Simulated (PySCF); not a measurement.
**C6H12 (trans-4-Methyl-2-pentene) at 6 levels**

Aim: a comparison of 6 runs (BLYP/6-31G*, PBE/6-31G*, SVWN5/6-31G*, TPSS/6-31G*, revPBE/6-31G*, CCSD(T)/6-31G*) of C6H12 (trans-4-Methyl-2-pentene). 

Program for the calculation: PySCF 2.14.0.

### 1 The system as given

C6H12: 18 atoms, total charge 0, spin state singlet. As SMILES, `C/C=C/C(C)C`. One bond was lengthened or shortened from a relaxed shape.

Some bond lengths: C1–C2 1.494 Å, C2–C3 1.322 Å, C3–C4 1.503 Å, C4–C5 1.533 Å, C4–C6 1.525 Å, C1–H7 1.088 Å, C1–H8 1.090 Å, C1–H9 1.090 Å, C2–H10 1.081 Å, C3–H11 1.084 Å, C4–H12 1.098 Å, C5–H13 1.088 Å, C5–H14 1.088 Å, C5–H15 1.088 Å, C6–H16 1.087 Å, C6–H17 1.251 Å. Some angles: C1–C2–C3 124.2°, C2–C3–C4 127.3°, C3–C4–C5 109.0°, C3–C4–C6 113.9°, C5–C4–C6 110.2°, C1–C2–H10 114.8°, C3–C2–H10 121.0°, C2–C1–H7 111.1°, C2–C1–H8 110.2°, C2–C1–H9 110.3°.

### 2 A single-point energy at BLYP/6-31G(d) (spherical functions) (run 1)

Contents of job.py:

```python
from pyscf import gto, dft

mol = gto.Mole()
mol.atom = [
    ('C', (2.707965, 0.505237, 0.048969)),
    ('C', (1.225825, 0.462177, 0.229349)),
    ('C', (0.453275, -0.517763, -0.206631)),
    ('C', (-1.040965, -0.624343, -0.083191)),
    ('C', (-1.661695, -0.569483, -1.483711)),
    ('C', (-1.665185, 0.440727, 0.812879)),
    ('H', (3.066105, -0.383263, -0.465821)),
    ('H', (2.991505, 1.384187, -0.530461)),
    ('H', (3.204825, 0.575397, 1.016659)),
    ('H', (0.807805, 1.307707, 0.757099)),
    ('H', (0.908305, -1.347063, -0.736791)),
    ('H', (-1.265285, -1.609823, 0.346749)),
    ('H', (-1.456245, 0.394257, -1.945081)),
    ('H', (-1.247975, -1.349453, -2.119051)),
    ('H', (-2.739675, -0.704643, -1.428601)),
    ('H', (-1.518985, 1.432077, 0.390459)),
    ('H', (-1.158440, 0.408940, 1.955770)),
    ('H', (-2.734945, 0.265657, 0.906869)),
]
mol.basis = '6-31g*'
mol.charge = 0
mol.max_memory = 1860
mol.verbose = 3
mol.build()

myscf = dft.RKS(mol, xc='blyp')
myscf.conv_tol = 1e-10
myscf.grids.level = 5
myscf.kernel()
if not myscf.converged:
    myscf = myscf.newton().run(myscf.mo_coeff, myscf.mo_occ)

e_tot = myscf.e_tot
print('E(%s) = %.9f' % ('BLYP', e_tot))
```

Run with:

```console
$ OMP_NUM_THREADS=1 python job.py
```

Output:

```text
converged SCF energy = -235.672414789527
E(BLYP) = -235.672414790
```

Run time: 67 s. Hardware: 1 thread of Intel Xeon at 2.70GHz, shared host; peak memory 0.59 GiB.

### 3 The energy at PBE/6-31G(d) (spherical functions) (run 2)

Contents of calc.py:

```python
from pyscf import gto, dft

molecule = gto.M(
    atom='''
C    2.707965   0.505237   0.048969
C    1.225825   0.462177   0.229349
C    0.453275  -0.517763  -0.206631
C   -1.040965  -0.624343  -0.083191
C   -1.661695  -0.569483  -1.483711
C   -1.665185   0.440727   0.812879
H    3.066105  -0.383263  -0.465821
H    2.991505   1.384187  -0.530461
H    3.204825   0.575397   1.016659
H    0.807805   1.307707   0.757099
H    0.908305  -1.347063  -0.736791
H   -1.265285  -1.609823   0.346749
H   -1.456245   0.394257  -1.945081
H   -1.247975  -1.349453  -2.119051
H   -2.739675  -0.704643  -1.428601
H   -1.518985   1.432077   0.390459
H   -1.158440   0.408940   1.955770
H   -2.734945   0.265657   0.906869
''',
    verbose=4,
    basis='6-31g*',
    max_memory=1860,
)

mf = dft.RKS(molecule)
mf.xc = 'pbe'
mf.conv_tol = 1e-10
mf.grids.level = 5
mf.kernel()
if not mf.converged:
    mf = mf.newton().run(mf.mo_coeff, mf.mo_occ)

etot = mf.e_tot
print('E(%s) = %.9f' % ('PBE', etot))
```

Run with:

```console
$ OMP_NUM_THREADS=1 python calc.py
```

Output:

```text
PySCF version 2.14.0

[... 91 lines left out ...]
converged SCF energy = -235.485548432025
E(PBE) = -235.485548432
```

It took 50 s on 1 thread of Intel Xeon at 2.70GHz, shared host; peak memory 0.59 GiB.

Runs 3 to 5 aren't shown in full; the table further down has their settings and results.

### 4 A single-point energy at CCSD(T)/6-31G(d) (spherical functions) (run 6)

Contents of calc.py:

```python
from pyscf import gto, scf, cc

mol = gto.Mole()
mol.atom = '''
C      5.117312     0.954760     0.092538
C      2.316474     0.873388     0.433407
C      0.856566    -0.978430    -0.390476
C     -1.967139    -1.179837    -0.157208
C     -3.140148    -1.076167    -2.803807
C     -3.146744     0.832853     1.536119
H      5.794099    -0.724262    -0.880274
H      5.653125     2.615734    -1.002426
H      6.056242     1.087343     1.921207
H      1.526530     2.471208     1.430710
H      1.716448    -2.545580    -1.392333
H     -2.391042    -3.042125     0.655261
H     -2.751904     0.745038    -3.675670
H     -2.358331    -2.550097    -4.004426
H     -5.177235    -1.331582    -2.699665
H     -2.870466     2.706233     0.737861
H     -2.189134     0.772785     3.695870
H     -5.168297     0.502019     1.713734
'''
mol.verbose = 3
mol.unit = 'bohr'
mol.charge = 0
mol.max_memory = 1860
mol.basis = '6-31g*'
mol.build()

myscf = scf.RHF(mol)
myscf.conv_tol = 1e-10
myscf.kernel()
if not myscf.converged:
    myscf = myscf.newton().run(myscf.mo_coeff, myscf.mo_occ)

mycc = cc.CCSD(myscf, frozen=6)
mycc.kernel()
e_t = mycc.ccsd_t()
e_tot = mycc.e_tot + e_t
print('E = %.10f Eh' % e_tot)
```

Run with:

```console
$ OMP_NUM_THREADS=1 python calc.py
```

Output:

```text
converged SCF energy = -234.162727371765
E(CCSD) = -235.0113978950344  E_corr = -0.8486705232695804
CCSD(T) correction = -0.0266834299128165
E = -235.0380813249 Eh
```

It took 2.7 min on 1 thread of Intel Xeon at 2.70GHz, shared host; peak memory 0.97 GiB.

### 5 All runs side by side

| run | level | integration grid | frozen core orbitals | energy (Eh) | dipole moment (D) of the reference | HOMO energy (eV) | LUMO energy (eV) | wall time |
| --- | --- | --- | --- | --- | --- | --- | --- | --- |
| 1 | BLYP/6-31G* (spherical functions) | 5 | – | -235.672415 | 0.15 | -5.30 | 0.40 | 67 s |
| 2 | PBE/6-31G* (spherical functions) | 5 | – | -235.485548 | 0.14 | -5.49 | 0.22 | 50 s |
| 3 | SVWN5/6-31G* (spherical functions) | 5 | – | -233.570370 | 0.11 | -5.60 | 0.04 | 31 s |
| 4 | TPSS/6-31G* (spherical functions) | 5 | – | -235.874659 | 0.17 | -5.56 | 0.38 | 1.7 min |
| 5 | revPBE/6-31G* (spherical functions) | 5 | – | -235.752038 | 0.15 | -5.45 | 0.29 | 62 s |
| 6 | CCSD(T)/6-31G* (spherical functions) | – | 6 | -235.038081 | 0.17 | -9.24 | 5.32 | 2.7 min |

### 6 Results

```
                                          quantity          value
                               run 6: total energy  -235.03808 Eh
       run 6: dipole moment (Hartree–Fock density)         0.17 D
        run 6: HOMO energy (Hartree–Fock orbitals)       -9.24 eV
        run 6: LUMO energy (Hartree–Fock orbitals)        5.32 eV
      run 6: HOMO–LUMO gap (Hartree–Fock orbitals)       14.56 eV
run 6: correlation energy (6 core orbitals frozen)     -875.4 mEh
                             run 6: (T) correction     -26.68 mEh
                              run 6: T1 diagnostic          0.009
```

In words: Over runs 1, 2, 3, 4, 5 the dipole moment (its size) runs from 0.11 D (SVWN5/6-31G*) to 0.17 D (TPSS/6-31G*). Over runs 1, 2, 3, 4, 5 the HOMO–LUMO gap runs from 5.65 eV (SVWN5/6-31G*) to 5.94 eV (TPSS/6-31G*). Totals of different functionals can't be ranked against each other. All runs together took 7.9 min, the longest 2.7 min.
